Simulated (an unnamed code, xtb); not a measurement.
Pulling on the N1–N2 bond in N2 (multiplicity 1 held). Energies count from the point at 1.091 Å.


R- and RO- levels are restricted; in cc, def2 and unpolarised 6-31G sets they are followed outwards from rest. U- levels take the lowest unrestricted solution at each point, which mixes spins at long bonds. Active spaces are followed from rest. Levels need not reach the same state.

Correlated levels freeze the cores.

Programs: unnamed code (Gaussian orbitals); xtb for the GFN methods. Each number belongs to the level named beside it. The GFN methods have no spin term and hold the electronic entropy of 300 K.

Energies in eV.

| R (Å) | GFN2-xTB | U-HF/cc-pVDZ | R-CCSD(T)/cc-pVDZ | U-CCSD(T)/cc-pVDZ | R-CCSDT/cc-pVDZ | FIC-MRCISD+Q on CASSCF(10,8)/cc-pVDZ |
|---|---|---|---|---|---|---|
| 0.873 | 7.18 | 6.69 | 8.08 | 8.08 | 8.08 | 8.11 |
| 0.982 | 1.40 | 1.10 | 1.82 | 1.82 | 1.82 | 1.84 |
| 1.091 | 0.00 | 0.00 | 0.00 | 0.00 | 0.00 | 0.00 |
| 1.200 | 0.62 | 0.96 | 0.32 | 0.37 | 0.33 | 0.30 |
| 1.309 | 2.08 | 2.14 | 1.56 | 1.68 | 1.59 | 1.51 |
| 1.473 | 4.68 | 3.67 | 3.86 | 4.11 | 3.91 | 3.74 |
| 1.636 | 7.10 | 4.72 | 5.87 | 6.23 | 5.94 | 5.69 |
| 1.909 | 10.19 | 5.10 | 7.44 | 8.03 | 7.16 | 7.65 |
| 2.182 | 12.20 | 4.92 | 4.65 | 8.53 | 5.51 | 8.33 |
| 2.509 | 13.61 | 4.77 | -1.08 | 8.61 | 4.31 | 8.53 |
| 2.945 | 14.46 | 4.71 | -5.02 | 8.61 | 3.82 | 8.59 |
| 3.491 | 14.77 | 4.69 | -6.82 | 8.62 | 3.67 | 8.61 |
| 4.364 | 14.81 | 4.70 | -7.64 | 8.63 | 3.60 | 8.62 |

Doubts at one or more of the structures used: a spin-contaminated determinant (U-HF/cc-pVDZ, U-CCSD(T)/cc-pVDZ); a restricted determinant that unrestricted orbitals would lower (R-CCSD(T)/cc-pVDZ, R-CCSDT/cc-pVDZ); other coupled-cluster roots lie near (R-CCSD(T)/cc-pVDZ, R-CCSDT/cc-pVDZ); T1 above 0.05 (R-CCSD(T)/cc-pVDZ, U-CCSD(T)/cc-pVDZ, R-CCSDT/cc-pVDZ); the program's own flag: large difference (U-CCSD(T)/cc-pVDZ).

The unnamed code is an electronic-structure program.
